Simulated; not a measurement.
Molecular dynamics of C₄H₈OS

Input file:

```yaml
crystal:
  periodic: [false, false, false]
  atoms:
    - { symbol: C, position_ang: [0.63489, -1.883855, -0.271556] }
    - { symbol: C, position_ang: [0.603047, -0.459092, 0.322963] }
    - { symbol: C, position_ang: [-0.05348, 0.540986, -0.642879] }
    - { symbol: O, position_ang: [-1.512363, 0.612551, -0.690487] }
    - { symbol: C, position_ang: [-0.790821, 1.777687, -0.20428] }
    - { symbol: S, position_ang: [-1.009277, 2.353417, 1.482558] }
    - { symbol: H, position_ang: [-0.378628, -2.236226, -0.471691] }
    - { symbol: H, position_ang: [1.1949, -1.896781, -1.208469] }
    - { symbol: H, position_ang: [1.111535, -2.576405, 0.424702] }
    - { symbol: H, position_ang: [0.059487, -0.471681, 1.271377] }
    - { symbol: H, position_ang: [1.624796, -0.122698, 0.530663] }
    - { symbol: H, position_ang: [0.43605, 0.579252, -1.625065] }
    - { symbol: H, position_ang: [-0.767918, 2.627825, -0.898287] }
    - { symbol: H, position_ang: [-1.165016, 1.125821, 2.009251] }
basis:
  gaussian: { orbitals: STO-3G }
hamiltonian:
  xc: { name: BHLYP }
md:
  timestep: 0.5
  n_steps: 500
  ensemble: nve_milne
  temperature: 500.0
  initial_velocities: maxwell_boltzmann
  seed: 674016
scf:
  lower_state_search: "off"
```

Command:

```bash
$ dft run input.yaml --threads 1 --pin off --max-ram 2048MiB --backend cpu --events-out ev --progress --plain --runs-dir out
```

It starts from a relaxed structure.

Output, in part (step lines, the closing report, with atoms numbered from 0):

```
md step     0: t =     0.00 fs  T =   500.0 K  F+E_penalty+E_count = -16957.33506490 eV  E_kin = 0.775560 eV  conserved = -16956.55950490 eV  (13 SCF iters)
md step     1: t =     0.50 fs  T =   479.9 K  F+E_penalty+E_count = -16957.30287887 eV  E_kin = 0.744327 eV  conserved = -16956.55855143 eV  (20 SCF iters)
md step     2: t =     1.00 fs  T =   426.2 K  F+E_penalty+E_count = -16957.22062452 eV  E_kin = 0.661078 eV  conserved = -16956.55954610 eV  (20 SCF iters)
md step     3: t =     1.50 fs  T =   358.1 K  F+E_penalty+E_count = -16957.11511246 eV  E_kin = 0.555431 eV  conserved = -16956.55968125 eV  (20 SCF iters)
md step     4: t =     2.00 fs  T =   294.2 K  F+E_penalty+E_count = -16957.01585047 eV  E_kin = 0.456263 eV  conserved = -16956.55958797 eV  (20 SCF iters)
md step     5: t =     2.50 fs  T =   249.1 K  F+E_penalty+E_count = -16956.94600168 eV  E_kin = 0.386422 eV  conserved = -16956.55958000 eV  (19 SCF iters)
md step     6: t =     3.00 fs  T =   230.1 K  F+E_penalty+E_count = -16956.91645766 eV  E_kin = 0.356858 eV  conserved = -16956.55959929 eV  (19 SCF iters)
md step     7: t =     3.50 fs  T =   234.7 K  F+E_penalty+E_count = -16956.92370772 eV  E_kin = 0.364083 eV  conserved = -16956.55962439 eV  (19 SCF iters)
[... lines left out ...]
md step   497: t =   248.50 fs  T =   237.2 K  F+E_penalty+E_count = -16956.92760083 eV  E_kin = 0.367926 eV  conserved = -16956.55967442 eV  (19 SCF iters)
md step   498: t =   249.00 fs  T =   244.9 K  F+E_penalty+E_count = -16956.93954958 eV  E_kin = 0.379902 eV  conserved = -16956.55964709 eV  (20 SCF iters)
md step   499: t =   249.50 fs  T =   249.2 K  F+E_penalty+E_count = -16956.94606852 eV  E_kin = 0.386487 eV  conserved = -16956.55958139 eV  (20 SCF iters)
md step   500: t =   250.00 fs  T =   242.7 K  F+E_penalty+E_count = -16956.93614248 eV  E_kin = 0.376484 eV  conserved = -16956.55965889 eV  (20 SCF iters)
Total energy: -16956.93628347 eV, -623.1559145934 hartree
Atom 0 at     0.366599    -1.758748    -0.025006 Å, force    -0.856093    -0.997627     0.908194 eV/Å
Atom 1 at     0.748287    -0.305051     0.173562 Å, force     1.807570     0.054893    -1.169425 eV/Å
Atom 2 at     0.036708     0.652855    -0.821681 Å, force     1.050129    -0.777605     1.105644 eV/Å
Atom 3 at    -1.420968     0.581739    -0.725525 Å, force     0.303551     0.086725    -0.673145 eV/Å
Atom 4 at    -0.767378     1.788438    -0.232299 Å, force    -0.530601    -0.442166    -0.208116 eV/Å
Atom 5 at    -1.034637     2.203162     1.528723 Å, force     0.545604     1.356553    -1.056633 eV/Å
Atom 6 at    -0.676864    -1.923102     0.199525 Å, force    -0.714569     0.253747    -0.285041 eV/Å
Atom 7 at     0.567996    -2.193630    -0.982082 Å, force     0.304370     0.119915    -1.012356 eV/Å
Atom 8 at     0.858033    -2.374242     0.706484 Å, force     0.788512    -0.305163     0.454785 eV/Å
Atom 9 at     0.500446    -0.045829     1.181575 Å, force    -0.301904     0.428235     0.904326 eV/Å
Atom 10 at     1.865346    -0.248963     0.106461 Å, force    -1.056752     0.412607    -0.240383 eV/Å
Atom 11 at     0.569485     0.707817    -1.811673 Å, force    -1.083732     0.247059     0.747948 eV/Å
Atom 12 at    -0.880245     2.613244    -0.946487 Å, force    -0.132403     0.572816     0.569990 eV/Å
Atom 13 at    -1.220756     0.974461     1.973322 Å, force    -0.123681    -1.009991    -0.045787 eV/Å
Dipole moment:     0.224773    -0.053213     0.024173 e Å
```

The steps, from the saved trajectory:

```
time (fs)  T (K)  potential energy less start (eV)  conserved less start (meV/atom)
        0    500                             0.000                             0.00
        8    168                             0.515                            -0.01
       16    214                             0.443                            -0.01
       24    291                             0.324                             0.00
       32    249                             0.389                            -0.01
       40    229                             0.421                            -0.01
       48    240                             0.403                            -0.01
       56    280                             0.341                            -0.01
       64    266                             0.363                            -0.01
       72    260                             0.373                            -0.01
       80    212                             0.446                            -0.01
       88    256                             0.378                            -0.01
       96    288                             0.329                            -0.01
      104    186                             0.487                            -0.02
      112    328                             0.267                            -0.01
      120    267                             0.362                            -0.01
      128    149                             0.544                            -0.01
      136    255                             0.380                            -0.01
      144    310                             0.295                            -0.01
      152    249                             0.390                            -0.02
      160    178                             0.500                            -0.01
      168    325                             0.271                            -0.01
      176    231                             0.417                            -0.01
      184    187                             0.486                            -0.01
      192    288                             0.328                            -0.01
      200    220                             0.434                            -0.02
      208    272                             0.354                            -0.01
      216    217                             0.438                            -0.01
      224    208                             0.453                            -0.01
      232    281                             0.339                            -0.01
      240    252                             0.384                            -0.01
      248    235                             0.411                            -0.01
```

The run went to its last step. The conserved energy stayed within 0.069 meV per atom of its start (net change -0.011 meV per atom), so the integration is sound. Over the second half the temperature averaged 0.49 of the 500 K drawn at the start: a run that starts near a minimum puts about half its kinetic energy into the potential. A run of 0.25 ps of so small a system gives no equilibrium averages. Limits of this set-up: minimal basis.

The same pairs are bonded in the first frame and the last. Pairs count as bonded within 1.25 times the sum of covalent radii (0.12 Å more for H–H).

Last frame:

```xyz
14
Properties=species:S:1:pos:R:3
C 0.367 -1.759 -0.025
C 0.748 -0.305 0.174
C 0.037 0.653 -0.822
O -1.421 0.582 -0.726
C -0.767 1.788 -0.232
S -1.035 2.203 1.529
H -0.677 -1.923 0.200
H 0.568 -2.194 -0.982
H 0.858 -2.374 0.707
H 0.500 -0.046 1.182
H 1.865 -0.249 0.106
H 0.570 0.708 -1.812
H -0.880 2.613 -0.947
H -1.221 0.975 1.973
```

Time of the run: 17 min on 1 thread of Arm Neoverse V2, on a shared host, peak memory 0.086 GiB.
